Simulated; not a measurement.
Input file:

```yaml
crystal:
  periodic: [false, false, false]
  atoms:
    - {symbol: Al, position_ang: [0.000000, 0.000000, 1.150006]}
    - {symbol: Al, position_ang: [0.000000, 0.000000, -1.150006]}
    - {symbol: H, position_ang: [0.000000, 0.000000, 2.724549]}
    - {symbol: H, position_ang: [0.000000, 0.000000, -2.724549]}
basis:
  gaussian: {orbitals: "6-31G*", point_charges: [{charge: -0.50, position_ang: [2.773, -0.377, -0.427]}]}
magnetization: {spin_polarized: true, initial_magnetization: 0}
correlation: {method: ccsd_t, electrons: all}
```

```sh
$ dft run in.yaml --threads 1 --pin off --events-out ev --progress --plain --max-ram 2393MiB
```

Output:

```
394 factors; integrals over basis functions are off by at most 1.0e-3 eV
mean field evaluation 1: about -13193.2524 eV, gradient 6.6e0 eV
mean field evaluation 2: about -13193.2662 eV, gradient 6.6e0 eV
mean field evaluation 4: about -13194.0133 eV, gradient 3.3e-1 eV
mean field evaluation 8: about -13194.0149 eV, gradient 2.8e-5 eV
mean field evaluation 16: about -13194.0398 eV, gradient 2.8e-1 eV
mean field evaluation 32: about -13194.3728 eV, gradient 2.9e-6 eV
mean field evaluation 64: about -13194.0451 eV, gradient 4.1e-3 eV
mean field evaluation 96: about -13193.3958 eV, gradient 3.6e0 eV
mean field evaluation 128: about -13193.4656 eV, gradient 3.5e0 eV
mean field evaluation 160: about -13194.3377 eV, gradient 2.3e-1 eV
mean field evaluation 192: about -13191.4559 eV, gradient 4.1e0 eV
mean field evaluation 224: about -13194.3728 eV, gradient 1.6e-2 eV
mean field evaluation 256: about -13193.9874 eV, gradient 5.4e-1 eV
mean field evaluation 288: about -13194.0150 eV, gradient 7.4e-4 eV
mean field evaluation 320: about -13192.2758 eV, gradient 5.7e-1 eV
mean field evaluation 352: about -13192.1901 eV, gradient 7.9e-1 eV
mean field evaluation 384: about -13191.8680 eV, gradient 1.3e0 eV
mean field evaluation 416: about -13191.4484 eV, gradient 3.0e-4 eV
mean field evaluation 448: about -13194.3167 eV, gradient 1.4e-2 eV
mean field evaluation 480: about -13192.4830 eV, gradient 1.3e-1 eV
mean field evaluation 512: about -13191.9587 eV, gradient 3.0e-3 eV
mean field evaluation 544: about -13192.0009 eV, gradient 4.7e0 eV
mean field -13194.37280669 eV, -484.8842571789 hartree, gradient 3.1e-6 eV, S^2 0.921289; 22 other end points of the search recorded, 0 dependent functions left out
determinant -13194.37280669 eV, -484.8842571789 hartree, with singles and doubles -13198.03094619 eV, -485.0186913260 hartree
determinant -13194.31674303 eV, -484.8821968774 hartree, with singles and doubles -13197.95618686 eV, -485.0159439712 hartree
determinant -13192.48474153 eV, -484.8148720641 hartree, with singles and doubles -13196.28757721 eV, -484.9546236976 hartree
determinant -13191.95865755 eV, -484.7955388342 hartree, with singles and doubles -13195.87244461 eV, -484.9393678560 hartree
determinant -13191.44844665 eV, -484.7767889294 hartree, with singles and doubles -13195.65199060 eV, -484.9312663205 hartree
determinant -13194.37280669 eV, -484.8842571789 hartree, with singles and doubles -13198.03340323 eV, -485.0187816203 hartree
determinant -13194.31674303 eV, -484.8821968774 hartree, with singles and doubles -13197.96512797 eV, -485.0162725507 hartree
determinant -13194.01504677 eV, -484.8711097443 hartree, with singles and doubles -13197.92725616 eV, -485.0148807874 hartree
determinant -13194.01485406 eV, -484.8711026623 hartree, with singles and doubles -13197.92942982 eV, -485.0149606681 hartree
determinant -13193.17079675 eV, -484.8400841283 hartree, with singles and doubles -13197.15395856 eV, -484.9864626250 hartree
reference -13194.37280669 eV, -484.8842571789 hartree; 14, 14 occupied and 28, 28 virtual orbitals, 394 factors
second order -2.85931658 eV of doubles, -0.00000000 eV of singles
cycle   1  -3.66059727 eV  change   -7.4e-7 eV  update   4.2e-6
perturbative correction -0.14842858 eV, -0.0054546498 hartree
Total energy: -13198.18183255 eV, -485.0242362972 hartree
```

Ran on 1 thread of Intel Xeon, shared host: 56 s wall, 0.17 GiB peak host memory.
